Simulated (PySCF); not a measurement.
**NO2F (nitryl fluoride): levels of theory compared**

We compute a comparison of 3 runs (PBE/cc-pVTZ, PBE0/cc-pVTZ, wB97M-V/cc-pVTZ) of NO2F (nitryl fluoride). 

Program for the calculation: PySCF 2.14.0.

## Step 1: The system as given

NO2F has 4 atoms, charge 0, and is taken as a singlet. As SMILES, `O=[N+]([O-])F`. The coordinates come from a GFN2-xTB relaxation.

Bond lengths: O1–N2 1.145 Å, N2–O3 1.145 Å. Angles: O1–N2–O3 140.2°. A long bond or contact: N2–F4 1.545 Å.

## Step 2: The energy at PBE/cc-pVTZ (run 1)

File run.py:

```python
from pyscf import gto, dft

mol = gto.M(
    atom='''
O        0.188740       0.465950       1.115660
N        0.109710      -0.098240       0.122020
O        0.475520      -1.064170      -0.373030
F       -0.773970       0.696460      -0.864650
''',
    basis='cc-pvtz',
    verbose=3,
    max_memory=1860,
)

mf = dft.RKS(mol, xc='pbe')
mf.conv_tol = 1e-10
mf.grids.level = 5
mf.kernel()
if not mf.converged:
    mf = mf.newton().run(mf.mo_coeff, mf.mo_occ)

energy = mf.e_tot
print('E = %.10f Eh' % energy)
```

Launch:

```console
OMP_NUM_THREADS=1 python run.py
```

Output:

```text
converged SCF energy = -304.736789475808
E = -304.7367894758 Eh
```

Run time: 44 s. Hardware: 1 thread of Intel Xeon at 2.50GHz (Skylake/Cascade Lake), shared host; peak memory 0.65 GiB.

## Step 3: A single-point energy at PBE0/cc-pVTZ (run 2)

File input.py:

```python
from pyscf import gto, dft

system = gto.M(
    atom='O 0.188740 0.465950 1.115660; N 0.109710 -0.098240 0.122020; O 0.475520 -1.064170 -0.373030; F -0.773970 0.696460 -0.864650',
    basis='cc-pvtz',
    verbose=3,
    charge=0,
    spin=0,
    max_memory=1860,
)

myscf = dft.RKS(system)
myscf.xc = 'pbe0'
myscf.conv_tol = 1e-10
myscf.grids.level = 5
myscf.kernel()
if not myscf.converged:
    myscf = myscf.newton().run(myscf.mo_coeff, myscf.mo_occ)

etot = myscf.e_tot
print(f'total energy: {etot:.8f} hartree')
```

Launch:

```console
OMP_NUM_THREADS=1 python input.py
```

Output:

```text
converged SCF energy = -304.700299180019
total energy: -304.70029918 hartree
```

Run time: 38 s. Hardware: 1 thread of Intel Xeon at 2.50GHz (Skylake/Cascade Lake), shared host; peak memory 0.65 GiB.

## Step 4: A single-point energy at wB97M-V/cc-pVTZ (run 3)

File start.xyz:

```xyz
4
FNO2
O      0.188740     0.465950     1.115660
N      0.109710    -0.098240     0.122020
O      0.475520    -1.064170    -0.373030
F     -0.773970     0.696460    -0.864650
```

File input.py:

```python
# nitryl fluoride
from pyscf import gto, dft

mol = gto.M(
    atom='start.xyz',
    max_memory=1860,
    basis='cc-pvtz',
    spin=0,
    verbose=4,
)

mf = dft.RKS(mol)
mf.xc = 'wb97m-v'
mf.nlcgrids.level = 1
mf.conv_tol = 1e-10
mf.grids.level = 5
mf.kernel()
if not mf.converged:
    mf = mf.newton().run(mf.mo_coeff, mf.mo_occ)

energy = mf.e_tot
print(f'total energy: {energy:.8f} hartree')
```

Launch:

```console
OMP_NUM_THREADS=1 python input.py
```

Output:

```text
PySCF version 2.14.0

[INPUT] num. atoms = 4
[INPUT] num. electrons = 32
[INPUT] charge = 0
[INPUT] spin (= nelec alpha-beta = 2S) = 0
[INPUT] symmetry False subgroup None
[INPUT] Mole.unit = angstrom
[INPUT] Symbol           X                Y                Z      unit          X                Y                Z       unit  Magmom
[INPUT]  1 O      0.188740000000   0.465950000000   1.115660000000 AA    0.356666908750   0.880517887741   2.108291848132 Bohr   0.0
[INPUT]  2 N      0.109710000000  -0.098240000000   0.122020000000 AA    0.207321853126  -0.185646694477   0.230584381719 Bohr   0.0
[INPUT]  3 O      0.475520000000  -1.064170000000  -0.373030000000 AA    0.898602566753  -2.010989849978  -0.704924536247 Bohr   0.0
[INPUT]  4 F     -0.773970000000   0.696460000000  -0.864650000000 AA   -1.462591328630   1.316118656715  -1.633951693605 Bohr   0.0

nuclear repulsion = 123.467880240862
number of shells = 36
number of NR pGTOs = 168
number of NR cGTOs = 120
basis = cc-pvtz
ecp = {}

[... 67 lines left out ...]
converged SCF energy = -304.927555257381
total energy: -304.92755526 hartree
```

Wall time 2.4 min (1 thread of Intel Xeon at 2.50GHz (Skylake/Cascade Lake), shared host); peak memory 0.71 GiB.

## Step 5: All runs side by side

```
run            level  nlc grid  energy (Eh)  dipole moment (D)  HOMO energy (eV)  LUMO energy (eV)  wall time
  1      PBE/cc-pVTZ         –  -304.736789               1.20             -8.41             -3.35       44 s
  2     PBE0/cc-pVTZ         –  -304.700299               1.20            -10.52             -2.31       38 s
  3  wB97M-V/cc-pVTZ         1  -304.927555               1.18            -12.96              0.21    2.4 min
```

## Step 6: Results

```
            quantity          value
 run 3: total energy  -304.92756 Eh
run 3: dipole moment         1.18 D
  run 3: HOMO energy      -12.96 eV
  run 3: LUMO energy        0.21 eV
run 3: HOMO–LUMO gap       13.17 eV
```

In words: The dipole moment (its size) runs from 1.18 D (wB97M-V/cc-pVTZ) to 1.20 D (PBE0/cc-pVTZ). The HOMO–LUMO gap runs from 5.06 eV (PBE/cc-pVTZ) to 13.17 eV (wB97M-V/cc-pVTZ). Totals of different functionals can't be ranked against each other. All runs together took 3.7 min, the longest 2.4 min.
